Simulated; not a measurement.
in.yaml

```yaml
crystal:
  periodic: [false, false, false]
  atoms:
    - {symbol: Al, position_ang: [0.002337, -0.001845, -2.796279]}
    - {symbol: Al, position_ang: [0.001504, -0.017987, -0.463032]}
    - {symbol: O, position_ang: [0.049468, 0.041323, 1.141855]}
    - {symbol: H, position_ang: [-0.053309, -0.021491, 2.117457]}
basis:
  gaussian: {orbitals: STO-3G}
magnetization: {spin_polarized: true, initial_magnetization: 3}
correlation: {method: ccsd_t, electrons: outside_noble_gas}
scf: {lower_state_search: full}
```

```sh
$ dft run in.yaml --threads 1 --pin off --events-out ev --progress --plain --max-ram 2393MiB
```

Log:

```
271 factors; integrals over basis functions are off by at most 8.2e-5 eV
mean field evaluation 1: about -15023.0377 eV, gradient 1.5e1 eV
mean field evaluation 2: about -15023.0739 eV, gradient 1.5e1 eV
mean field evaluation 4: about -15025.3067 eV, gradient 2.5e0 eV
mean field evaluation 8: about -15025.7525 eV, gradient 2.6e-1 eV
mean field evaluation 16: about -15023.0377 eV, gradient 1.5e1 eV
mean field evaluation 32: about -14982.0095 eV, gradient 7.7e1 eV
mean field evaluation 64: about -15020.2182 eV, gradient 1.4e0 eV
mean field evaluation 96: about -15023.0133 eV, gradient 5.9e-1 eV
mean field evaluation 128: about -15023.6749 eV, gradient 6.1e-2 eV
mean field evaluation 160: about -15023.0328 eV, gradient 2.2e-1 eV
mean field -15025.75693803 eV, -552.1863826486 hartree, gradient 2.9e-6 eV, S^2 3.751966; 8 other end points of the search recorded, 0 dependent functions left out
determinant -15025.75693803 eV, -552.1863826486 hartree, with singles and doubles -15028.48799456 eV, -552.2867471251 hartree
determinant -15023.70796242 eV, -552.1110841838 hartree, with singles and doubles -15025.68748455 eV, -552.1838302805 hartree
determinant -15023.67408928 eV, -552.1098393689 hartree, with singles and doubles -15025.65146834 eV, -552.1825067092 hartree
11 core orbitals not correlated: weight in the atoms' cores, before any rotation towards them, 0.999 or more for the frozen orbitals, at most 0.000 for the correlated occupied ones
reference -15025.75693803 eV, -552.1863826486 hartree; 8, 5 occupied and 5, 8 virtual orbitals, 271 factors
second order -2.00094497 eV of doubles, -0.00000000 eV of singles
cycle   1  -2.73297465 eV  change   -1.9e-3 eV  update   2.6e-3
cycle   2  -2.73340109 eV  change   -4.3e-4 eV  update   1.5e-3
cycle   3  -2.73393840 eV  change   -5.4e-4 eV  update   8.2e-4
cycle   4  -2.73393528 eV  change    3.1e-6 eV  update   3.1e-4
cycle   5  -2.73450664 eV  change   -5.7e-4 eV  update   1.7e-4
cycle   6  -2.73485236 eV  change   -3.5e-4 eV  update   7.1e-5
cycle   7  -2.73491977 eV  change   -6.7e-5 eV  update   2.3e-5
cycle   8  -2.73492478 eV  change   -5.0e-6 eV  update   1.1e-5
perturbative correction -0.13748031 eV, -0.0050523081 hartree
Total energy: -15028.62934311 eV, -552.2919415886 hartree
```

Ran on 1 thread of Arm Neoverse V2, shared host: 0.6 s wall, 0.18 GiB peak host memory.
